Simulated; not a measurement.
Input for the program: R-CCSD(T)/aug-cc-pVTZ on H2O (SMILES O) with ghost functions.

Input:
```yaml
crystal:
  periodic: [false, false, false]
  atoms:
    - {symbol: O, position_ang: [-0.09233564, 0.24595125, 0.60454593]}
    - {symbol: H, position_ang: [0.77791662, 0.27314134, 0.19175156]}
    - {symbol: H, position_ang: [-0.55068712, -0.49808502, 0.19858741]}
basis:
  gaussian:
    orbitals: aug-cc-pVTZ
    ghost_atoms:
      - {symbol: O, position_ang: [0.26953582, -0.36821285, 3.41192598]}
      - {symbol: H, position_ang: [0.10934070, -0.09215808, 2.49523594]}
      - {symbol: H, position_ang: [-0.12613021, 0.31725823, 3.95809534]}
magnetization: {spin_polarized: false}
correlation: {method: ccsd_t, electrons: outside_noble_gas}
scf: {lower_state_search: off}
```

The head of its log:

```
WARN dft: RAYON_NUM_THREADS=2 ignored (pool sized by the plan → 2); use --threads N
Functional definition: HF
these checks for a lower state are left out or cut short: stability, starts, cluster_reference, orbital_swaps, neighbouring_geometries, increment
integrals: 0.64 GiB planned
1067 factors; integrals over basis functions are off by at most 7.5e-4 eV
mean field: 0.36 GiB planned
mean field evaluation 1: about -2067.8274 eV, gradient 3.4e1 eV
mean field evaluation 2: about -2067.8273 eV, gradient 3.4e1 eV
mean field evaluation 4: about -2069.6964 eV, gradient 1.4e0 eV
mean field evaluation 8: about -2069.7041 eV, gradient 4.4e-5 eV
mean field -2069.70413896 eV, -76.0602242111 hartree, gradient 2.3e-6 eV, S^2 0.000000; 0 other end points of the search recorded, 0 dependent functions left out
1 core orbitals not correlated
reference -2069.70413896 eV, -76.0602242111 hartree; 4, 4 occupied and 179, 179 virtual orbitals, 1067 factors
```

Q: What total energy does the run end on?

A: -76.3427 hartree (reference determinant -76.0602, T1 diagnostic 0.010).
